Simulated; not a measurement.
Telling isomers of CH5OSi− apart by their spectra

These gas-phase data were calculated for one isomer of CH5OSi− at PBE0-D3(BJ)/def2-SVPD (harmonic, unscaled wavenumbers; equilibrium rotational constants with average atomic masses):

- rotational constants: 22.47, 6.456, 5.501 GHz
- all wavenumbers above 1500 cm⁻¹: 3118, 3106, 3010, 1990, 1939

Candidates:

(1) `C[SiH2][O-]`, a singlet
(2) `[CH2-][SiH2]O`, a singlet

Q: Which candidate do the data belong to?

A: Candidate (1). No mode falls between 3300 and 4000 cm⁻¹, where the O–H stretch of (2) would stand.

The same quantities for all candidates:

```tsv
	rotational constants (GHz)	wavenumbers above 1500 cm⁻¹	E above the lowest, PBE0-D3(BJ)/def2-SVPD (kcal/mol)
(1)	22.47, 6.456, 5.501	3118, 3106, 3010, 1990, 1939	0.0
(2)	22.02, 6.504, 5.535	3869, 3195, 3109, 2093, 2065	24.6
```

Each candidate is one conformer. Programs: an electronic-structure code.

Timing: 4 timed runs behind this (inputs of 8 atoms) took 14 s to 3.8 min of wall time each, on 2 threads of Intel Xeon at 2.5 GHz (Skylake/Cascade Lake). The hosts were shared, and the program was a development build.
